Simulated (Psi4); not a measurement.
H2O, triplet, at the geometry of the source list (a higher spin typed on purpose: for a closed-shell molecule this is an excited state); CCSD(T)/cc-pVTZ (Psi4 1.11).

Psi4 was given this input:
```
memory 2 GB

molecule {
0 3
  O     0.00700000    0.37900000   -0.00000000
  H    -0.77590000   -0.17530000   -0.00000000
  H     0.76890000   -0.20370000    0.00000000
}

set basis cc-pvtz
set reference uhf

energy('ccsd(t)')
print_variables()
```

It wrote (shortened):

```
   => Loading Basis Set <=

    Name: CC-PVTZ
    Role: ORBITAL
    Keyword: BASIS

         ---------------------------------------------------------
                                   SCF
               by Justin Turney, Rob Parrish, Andy Simmonett
                          and Daniel G. A. Smith
                              UHF Reference
         ---------------------------------------------------------

  ==> Geometry <==

    Molecular point group: cs
    Full point group: Cs

    Geometry (in Angstrom), charge = 0, multiplicity = 3:

       Center              X                  Y                   Z               Mass
    ------------   -----------------  -----------------  -----------------  -----------------
         O            0.001175106170     0.063623605464     0.000000000000    15.994914619570
         H           -0.781724893830    -0.490676394536     0.000000000000     1.007825032230
         H            0.763075106170    -0.519076394536     0.000000000000     1.007825032230

  Running in cs symmetry.

  Rotational constants: A =     29.12847  B =     14.01361  C =      9.46165 [cm^-1]
  Rotational constants: A = 873249.62747  B = 420117.49857  C = 283652.98741 [MHz]
  Nuclear repulsion =    9.169274089722229

  Charge       = 0
  Multiplicity = 3
  Electrons    = 10
  Nalpha       = 6
  Nbeta        = 4

  ==> Algorithm <==

  SCF Algorithm Type is PK.
  DIIS enabled.
  MOM disabled.
  Fractional occupation disabled.
  Guess Type is SAD.
  Energy threshold   = 1.00e-08
  Density threshold  = 1.00e-08
  Integral threshold = 1.00e-12

  ==> Primary Basis <==

  Basis Set: CC-PVTZ
    Blend: CC-PVTZ
    Number of shells: 22
    Number of basis functions: 58
    Number of Cartesian functions: 65
    Spherical Harmonics?: true
    Max angular momentum: 3

  ==> Integral Setup <==

  Using in-core PK algorithm.
   Calculation information:
      Number of atoms:                   3
      Number of AO shells:              22
      Number of primitives:             42
      Number of atomic orbitals:        65
      Number of basis functions:        58

      Integral cutoff                 1.00e-12
      Number of threads:                 1

  Performing in-core PK
  Using 2929232 doubles for integral storage.
  We computed 32131 shell quartets total.
  Whereas there are 32131 unique shell quartets.

  ==> DiskJK: Disk-Based J/K Matrices <==

    J tasked:                  Yes
    K tasked:                  Yes
    wK tasked:                  No
    Schwarz Cutoff:          1E-12

  Minimum eigenvalue in the overlap matrix is 2.4844074265E-03.
  Reciprocal condition number of the overlap matrix is 4.8929485249E-04.
    Using symmetric orthogonalization.

  ==> Pre-Iterations <==

  SCF Guess: Superposition of Atomic Densities via on-the-fly atomic UHF (no occupation information).

   -------------------------
    Irrep   Nso     Nmo
   -------------------------
     A'        40      40
     A"        18      18
   -------------------------
    Total      58      58
   -------------------------

  ==> Iterations <==

                        Total Energy        Delta E     RMS |[F,P]|

   @UHF iter SAD:   -75.49609946456953   -7.54961e+01   0.00000e+00
   @UHF iter   1:   -75.80003839152201   -3.03939e-01   4.50276e-03 DIIS/ADIIS
   @UHF iter   2:   -75.81814129104585   -1.81029e-02   1.16365e-03 DIIS/ADIIS
   @UHF iter   3:   -75.81962499278177   -1.48370e-03   3.21688e-04 DIIS/ADIIS
   @UHF iter   4:   -75.81973601112986   -1.11018e-04   1.09969e-04 DIIS/ADIIS
   @UHF iter   5:   -75.81975432637012   -1.83152e-05   4.08905e-05 DIIS
   @UHF iter   6:   -75.81975760432181   -3.27795e-06   1.53836e-05 DIIS
   @UHF iter   7:   -75.81975826289738   -6.58576e-07   5.07304e-06 DIIS
   @UHF iter   8:   -75.81975833708546   -7.41881e-08   7.80875e-07 DIIS
   @UHF iter   9:   -75.81975833847110   -1.38564e-09   1.83474e-07 DIIS
   @UHF iter  10:   -75.81975833856217   -9.10632e-11   3.87237e-08 DIIS
[...]
  @UHF Final Energy:   -75.81975833856907
    Total Energy =                        -75.8197583385690734
[...]
              2   1        -0.0059677609
              1  10        -0.0056084007
              3   6         0.0051638575
              2   9        -0.0049442057
              3   4        -0.0040415779
              2  20         0.0038689576
              1  13         0.0038376405
              3   3         0.0037862873

    Largest TIJAB Amplitudes:
      4   2   2   0         0.0287655212
      4   3   1   0        -0.0187043244
      5   3  35   3        -0.0160845932
      5   2  35   4        -0.0152075757
      5   2  35   0        -0.0151165300
      4   2   4   2        -0.0150561470
      5   4  36   0         0.0132180332
      3   2   3   0        -0.0125752581
      4   3   5   3         0.0121275162
      4   2   8   0         0.0120978021

    Largest Tijab Amplitudes:
      3   2   5   4         0.0133435293
      3   2   6   2         0.0119484455
      3   2   4   1        -0.0115646630
      3   2  12   2         0.0100803050
      3   1  40  36        -0.0093749143
      3   1  39  36         0.0089701085
      2   1  38  36         0.0087102036
      2   1  41  36        -0.0081007927
      3   2   3   2        -0.0072586660
      3   2  12   9        -0.0072421058

    Largest TIjAb Amplitudes:
      4   2   0   3        -0.0299858371
      4   3   0   2         0.0271077604
      3   3   3   4        -0.0256096909
      4   1  35  36        -0.0248459028
      5   3  35   4        -0.0236305070
      2   2   1   2        -0.0228037303
      4   2   0   0         0.0228024163
      2   2   4   5        -0.0221502283
      2   2   0   5        -0.0219954041
      5   2  35   5        -0.0207860840

    SCF energy       (wfn)                    =  -75.819758338569073
    Reference energy (file100)                =  -75.819758338570267

    Opposite-spin MP2 correlation energy      =   -0.170490653820710
    Same-spin MP2 correlation energy          =   -0.055263359354252
    Singles MP2 correlation energy            =   -0.000000000000000
    MP2 correlation energy                    =   -0.225754013174963
      * MP2 total energy                      =  -76.045512351745231

    Opposite-spin CCSD correlation energy     =   -0.187579629947533
    Same-spin CCSD correlation energy         =   -0.053480561216391
    Singles CCSD correlation energy           =   -0.000000000000000
    CCSD correlation energy                   =   -0.241060191163924
      * CCSD total energy                     =  -76.060818529734192

            **************************
            *                        *
            *        CCTRIPLES       *
            *                        *
            **************************

    Wave function   =    CCSD_T
    Reference wfn   =      UHF

    Nuclear Rep. energy (wfn)                =    9.169274089722229
    SCF energy          (wfn)                =  -75.819758338569073
    Reference energy    (file100)            =  -75.819758338570267
    CCSD energy         (file100)            =   -0.241060191163924
    Total CCSD energy   (file100)            =  -76.060818529734192

    Number of ijk index combinations:
    Spin Case AAA:                                  20
    Spin Case BBB:                                   4
    Spin Case AAB:                                  60
    Spin Case ABB:                                  36
    AAA (T) energy                             =   -0.000308996386777
    BBB (T) energy                             =   -0.000029719848702
    AAB (T) energy                             =   -0.003840254575615
    ABB (T) energy                             =   -0.001925408252088
    (T) energy                                   =   -0.006104379063182
      * CCSD(T) total energy                     =  -76.066922908797380

  Variable Map:
  ----------------------------------------------------------------------------
[...]
  Array Variable Map:
  ----------------------------------------------------------------------------
[...]
[...]
```
